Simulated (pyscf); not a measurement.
Optimised with ωB97X-D3(BJ)/def2-SVP in PySCF.

Question: PBE/def2-TZVP puts the barrier of cyclic H₄O₂Si₂ (SMILES O1[SiH2]O[SiH2]1) + F–CH₂–F -> cyclic H₃FO₂Si₂ (SMILES F[SiH]1O[SiH2]O1) + H₃C–F (four-centre exchange; singlet surface; H–Si, C–F broken, F–Si, C–H formed) at 51.9 kcal/mol and the reaction energy at -47.3 kcal/mol, from the separated reactants. What do r²SCAN/def2-TZVP, PBE0-D3(BJ)/def2-TZVP, ωB97M-D3(BJ)/def2-TZVP give on the same structures?

Answer: r²SCAN: ΔE‡ = 53.0 kcal/mol, ΔE = -49.6 kcal/mol; PBE0-D3(BJ): ΔE‡ = 57.9 kcal/mol, ΔE = -48.0 kcal/mol; ωB97M-D3(BJ): ΔE‡ = 58.1 kcal/mol, ΔE = -49.7 kcal/mol. PBE's barrier lies under all of them, by 1.1 to 6.2 kcal/mol. Its reaction energy lies over all of them, by 0.7 to 2.4 kcal/mol. On the reactant side the descent ends in a weakly bound complex (not fully relaxed), 4.4 kcal/mol under the separated species and 64.2 kcal/mol under the saddle at ωB97X-D3(BJ)/def2-TZVP. On the product side the descent ends in a weakly bound complex (not fully relaxed), 2.6 kcal/mol under the separated species and 111.1 kcal/mol under the saddle at ωB97X-D3(BJ)/def2-TZVP. Both cyclic H₄O₂Si₂ and cyclic H₃FO₂Si₂ are four-membered rings of Si–O bonds, with a short Si···Si distance across the ring. This is the saddle that the search found; another between the same sides may lie lower.
